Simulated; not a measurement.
Smallest direct gap on the k points sampled of fluorite BaF₂ at several levels of theory

No measured gap is used here.

| level (code) | value (eV) | cell (Å³/atom) |
|---|---|---|
| LDA+SOC | 6.51 | 19.86 |
| PBE+SOC | 6.88 | 19.86 |
| RPBE | 7.22 | 19.86 |
| PBE-D3(BJ) | 6.91 | 19.93 |
| PBEsol-D3(BJ) | 7.05 | 18.87 |
| r²SCAN+SOC | … | 19.86 |
| r²SCAN-D4 | … | 19.69 |
| r²SCAN+rVV10 | … | 19.50 |
| PBE0+SOC | 9.58 | 19.86 |
| Hartree–Fock | … | 19.86 |
| G0W0@HSE06 | 11.15 | 19.86 |
| G0W0@PBEsol | 10.27 | 19.86 |

### Question
Fill in the missing entries.

### Answer

- r²SCAN+SOC, value (eV): 7.46
- r²SCAN-D4, value (eV): 7.54
- r²SCAN+rVV10, value (eV): 7.41
- Hartree–Fock, value (eV): 17.82

At these levels the smallest gap is indirect and lower: LDA+SOC 6.44, PBE+SOC 6.81, RPBE 7.13, PBE-D3(BJ) 6.81, PBEsol-D3(BJ) 6.91, r²SCAN+SOC 7.39, r²SCAN-D4 7.44, r²SCAN+rVV10 7.30, PBE0+SOC 9.50, Hartree–Fock 17.64, G0W0@HSE06 11.03, G0W0@PBEsol 10.15 eV. Computed values are for a static lattice. Spin–orbit coupling is included only where a level's name says +SOC; with heavier elements it mostly lowers gaps and can invert bands.  G0W0@HSE06: GW on a hybrid start was not checked against another program. G0W0@HSE06, G0W0@PBEsol: the correction to the complete basis was taken at k points off the band edges. Values are at the measured cell; PBE-D3(BJ) at the level's own equilibrium cell; PBEsol-D3(BJ) at the level's own relaxed cell; r²SCAN-D4 at the level's own equilibrium cell; r²SCAN+rVV10 at the level's own equilibrium cell. Cutoffs and k meshes differ between the levels. The program's density-functional and Hartree–Fock values are scalar-relativistic unless marked +SOC, with PAW data made under PBE.
